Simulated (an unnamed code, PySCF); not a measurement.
Molecule: C₃H₅O₂ (charge 0, doublet). It need not be the lowest isomer of its formula. SMILES: COC(=O)[CH2]
Coordinates optimised at B3LYP-D3(BJ)/def2-TZVP (unnamed code):
```xyz
10

C     -1.8465     0.1780     0.2752
C     -0.5005    -0.0318    -0.1980
O     -0.2092    -0.3784    -1.3263
O      0.4208     0.2036     0.7690
C      1.7853     0.0162     0.3753
H     -2.6602     0.0183    -0.4148
H     -2.0377     0.4865     1.2918
H      2.0428     0.6869    -0.4443
H      2.3789     0.2436     1.2564
H      1.9533    -1.0118     0.0543
```
Charge 0, spin multiplicity 2.


Wanted: enthalpy of formation at 298 K (from the atomisation energy, B3LYP-D3(BJ)/def2-TZVP harmonic zero-point and thermal terms from PySCF, and the atoms' enthalpies of formation in the G2/97 table; no spin-orbit terms, and no core term in the frozen-core levels), in kcal/mol. Valence correlation only, unless marked. UHF or UKS for open shells. Spin-orbit coupling is left out. No relativistic terms. The coupled-cluster limit lacks core correlation, which all-electron functionals hold. CBS(X,Y): correlation extrapolated as X^-3; Hartree-Fock from the larger set. [CCSD(T)-MP2]/basis is that difference in the basis named.

```tsv
level	program	enthalpy of formation at 298 K (kcal/mol)
HF/cc-pVTZ	unnamed code	231.9
HF-D3(BJ)/def2-TZVPD	PySCF + dftd3	200.8
r2SCAN/def2-TZVPD	unnamed code	-60.4
r2SCAN-D3(BJ)/def2-TZVPD	unnamed code + dftd3	-61.4
B3LYP-D3(BJ)/def2-TZVPD	unnamed code + dftd3	-53.6
PBE0/def2-TZVPD	unnamed code	-56.5
PBE0/def2-QZVPP	unnamed code	-57.8
BHLYP-D4/def2-TZVPD	unnamed code + dftd4	-12.9
CAM-B3LYP-D4/def2-TZVPD	unnamed code + dftd4	-58.1
CAM-B3LYP/def2-TZVPD	unnamed code	-55.1
wB97X-V/def2-TZVPD	unnamed code	-53.0
B2GP-PLYP/def2-TZVPD	unnamed code	-38.0
B2PLYP/def2-TZVPD	unnamed code	-41.7
RPA@PBE/cc-pVTZ	unnamed code	21.8
MP2/cc-pVDZ	unnamed code	6.9
MP2/cc-pVTZ	unnamed code	-45.7
RI-MP2/cc-pVTZ	unnamed code	-45.5
SCS-MP2/STO-3G	unnamed code	47.0
CCSD/6-31G	unnamed code	120.4
CCSD(T)/STO-3G	unnamed code	19.5
RI-MP2/CBS(cc-pVTZ,cc-pVQZ)+[CCSD(T)-MP2]/cc-pVTZ	unnamed code	-50.3
```
